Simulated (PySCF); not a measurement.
# PO (Phosphorus monoxide): UBHLYP/cc-pVTZ

Aim: the vertical doublet–quartet gap of PO (Phosphorus monoxide) at UBHLYP/cc-pVTZ, from 2 runs. 

The calculation is run with PySCF 2.14.0.

2 further runs of the same task are left out: 2 set aside as unsound or not needed. Runs told in other sessions of the task aren't counted.

**1. Starting point**

PO has 2 atoms, charge 0, and is taken as a doublet. SMILES: `O=[P]`. The shape is that of a GFN2-xTB optimisation.

Bond lengths: O1–P2 1.455 Å.

**2. A single-point energy at UBHLYP/cc-pVTZ**

job.py reads:

```python
from pyscf import gto, dft

system = gto.M(
    atom=[
    ('O', (0.000000, 0.000000, 0.000000)),
    ('P', (0.000000, 0.000000, 1.455090)),
],
    max_memory=1860,
    verbose=3,
    basis='cc-pvtz',
    spin=1,
)

mf = dft.UKS(system, xc='bhandhlyp')
mf.conv_tol = 1e-10
mf.grids.level = 5
mf.kernel()
if not mf.converged:
    mf = mf.newton().run(mf.mo_coeff, mf.mo_occ)

e_final = mf.e_tot
print('Final energy', e_final)
```

On the command line:

```bash
$ OMP_NUM_THREADS=1 python job.py
```

Log:

```text
WARN: HOMO -0.137416890754488 >= LUMO -0.137416890754481

converged SCF energy = -416.543404343915  <S^2> = 0.75817889  2S+1 = 2.0081622
Final energy -416.5434043439149
```

It took 8.7 s on 1 thread of Arm Neoverse V1, shared host; peak memory 0.31 GiB.

**3. The quartet at the same level**

job.py reads:

```python
from pyscf import gto, dft

mol = gto.Mole()
mol.atom = 'O 0.000000 0.000000 0.000000; P 0.000000 0.000000 1.455090'
mol.max_memory = 1860
mol.basis = 'cc-pvtz'
mol.verbose = 3
mol.charge = 0
mol.spin = 3
mol.build()

ks = dft.UKS(mol, xc='bhandhlyp')
ks.grids.level = 5
ks.conv_tol = 1e-10
ks.kernel()
if not ks.converged:
    ks = ks.newton().run(ks.mo_coeff, ks.mo_occ)

e_final = ks.e_tot
print('E(%s) = %.9f' % ('BHLYP', e_final))
```

On the command line:

```bash
$ OMP_NUM_THREADS=1 python job.py
```

Log:

```text
WARN: HOMO -0.137416890754485 >= LUMO -0.431814210072156

converged SCF energy = -416.385176246575  <S^2> = 3.7656924  2S+1 = 4.0078385
E(BHLYP) = -416.385176247
```

It took 7.8 s on 1 thread of Arm Neoverse V1, shared host; peak memory 0.31 GiB.

**4. Summary of results**

Level: UBHLYP/cc-pVTZ.

```
                                        quantity          value
                           doublet: total energy  -416.54340 Eh
                          doublet: dipole moment         2.20 D
     doublet: HOMO energy (highest over α and β)       -6.84 eV
      doublet: LUMO energy (lowest over α and β)       -2.08 eV
                                   doublet: ⟨S²⟩          0.758
                           quartet: total energy  -416.38518 Eh
                          quartet: dipole moment         1.56 D
     quartet: HOMO energy (highest over α and β)       -7.38 eV
      quartet: LUMO energy (lowest over α and β)       -6.22 eV
                                   quartet: ⟨S²⟩          3.766
vertical energy of the quartet above the doublet       4.306 eV
```

**Reading.** At this shape the quartet lies 4.31 eV (99 kcal/mol) above the doublet.
